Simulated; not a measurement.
Input (CCSD(T)/aug-cc-pVDZ):

Input:
```yaml
crystal:
  periodic: [false, false, false]
  atoms:
    - {symbol: O, position_ang: [-0.09788910, -0.14223064, 0.59918690]}
    - {symbol: C, position_ang: [0.11020707, 0.04653981, -0.61310884]}
    - {symbol: H, position_ang: [0.09106748, 1.04600479, -1.05194397]}
    - {symbol: H, position_ang: [0.31173752, -0.84557014, -1.20537534]}
    - {symbol: H, position_ang: [-0.28093466, 0.65817156, 1.14247713]}
basis:
  gaussian:
    orbitals: aug-cc-pVDZ
total_charge: 1
magnetization: {spin_polarized: false}
correlation: {method: ccsd_t, electrons: outside_noble_gas}
output: {forces: true}
```

Output:

```
Functional definition: HF
integrals: 0.05 GiB planned
708 factors; integrals over basis functions are off by at most 7.2e-4 eV
mean field: 0.13 GiB planned
mean field evaluation 1: about -3102.6196 eV, gradient 5.0e1 eV
mean field evaluation 2: about -3102.6204 eV, gradient 5.0e1 eV
mean field evaluation 4: about -3106.9382 eV, gradient 3.0e0 eV
mean field evaluation 8: about -3106.9618 eV, gradient 3.6e-5 eV
mean field evaluation 16: about -3106.9611 eV, gradient 9.3e-2 eV
mean field -3106.96179595 eV, -114.1787400269 hartree, gradient 2.1e-6 eV, S^2 0.000000; 0 other end points of the search recorded, 0 dependent functions left out
2 core orbitals not correlated
reference -3106.96179595 eV, -114.1787400269 hartree; 6, 6 occupied and 65, 65 virtual orbitals, 708 factors
densities: 0.24 GiB planned
second order -8.64140672 eV of doubles, -0.00000000 eV of singles
coupled cluster: 0.17 GiB planned
cycle   1  -8.85153004 eV  change   -2.1e-1 eV  update   8.0e-2
cycle   2  -9.11269591 eV  change   -2.6e-1 eV  update   2.4e-2
cycle   3  -9.19762017 eV  change   -8.5e-2 eV  update   1.6e-2
cycle   4  -9.18755025 eV  change    1.0e-2 eV  update   4.8e-3
cycle   5  -9.18866224 eV  change   -1.1e-3 eV  update   1.5e-3
cycle   6  -9.18865083 eV  change    1.1e-5 eV  update   3.2e-4
cycle   7  -9.18842029 eV  change    2.3e-4 eV  update   8.7e-5
cycle   8  -9.18838473 eV  change    3.6e-5 eV  update   2.9e-5
cycle   9  -9.18838489 eV  change   -1.6e-7 eV  update   7.3e-6
perturbative correction -0.28089321 eV, -0.0103226350 hartree
the calculation of the forces begins
Total energy: -3116.43107404 eV, -114.5267295783 hartree
Atom 0 at    -0.097889    -0.142231     0.599187 Å, force    -0.201326    -0.426045     1.304598 eV/Å
Atom 1 at     0.110207     0.046540    -0.613109 Å, force     0.143624     0.267985    -0.911229 eV/Å
Atom 2 at     0.091067     1.046005    -1.051944 Å, force    -0.009347     0.353101    -0.141243 eV/Å
Atom 3 at     0.311738    -0.845570    -1.205375 Å, force     0.066804    -0.318849    -0.183806 eV/Å
Atom 4 at    -0.280935     0.658172     1.142477 Å, force     0.000246     0.123808    -0.068320 eV/Å
Dipole moment:     0.002833     0.359232    -0.209541 e Å
```
